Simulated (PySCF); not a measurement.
`Cc1ccco1`, C$_{5}$H$_{6}$O

Geometry:
```csv
atom,x (Å),y (Å),z (Å)
C1,2.006,0.345,0.179
C2,0.531,0.217,0.056
C3,-0.333,-0.825,0.154
C4,-1.644,-0.294,-0.074
C5,-1.475,1.030,-0.292
O6,-0.159,1.359,-0.217
H7,2.282,1.049,0.971
H8,2.455,0.704,-0.754
H9,2.444,-0.627,0.417
H10,-0.070,-1.852,0.364
H11,-2.581,-0.833,-0.072
H12,-2.151,1.844,-0.506
```

Level of theory: UKS CAM-B3LYP/6-31G* four-point reorganisation energy, gas phase in PySCF 2.14.0. Geometry: CAM-B3LYP/6-31G*.

(1) What is the inner reorganisation energy for hole transfer, with the ionisation energy?

Results:

(1) λ = 0.214 (surface of the oxidised species) + 0.213 (surface of the starting species) = 0.427 eV. The ionisation energy is 8.24 eV vertical and 8.03 eV adiabatic without zero-point energy; at the relaxed geometry of the oxidised species the two energies differ by 7.81 eV. Largest bond changes: C2–C3 1.357 → 1.419 Å, C3–C4 1.433 → 1.377 Å, C4–C5 1.353 → 1.405 Å, C1–C2 1.486 → 1.462 Å, C5–O6 1.359 → 1.343 Å. ⟨S²⟩ of the relaxed oxidised species 0.764.

Run time: the PySCF run behind this (12 atoms in its input) needed 9.7 s of wall time on one thread of Arm Neoverse V1, with a peak memory of 0.57 GiB. The host was shared with other jobs, which can slow a run.
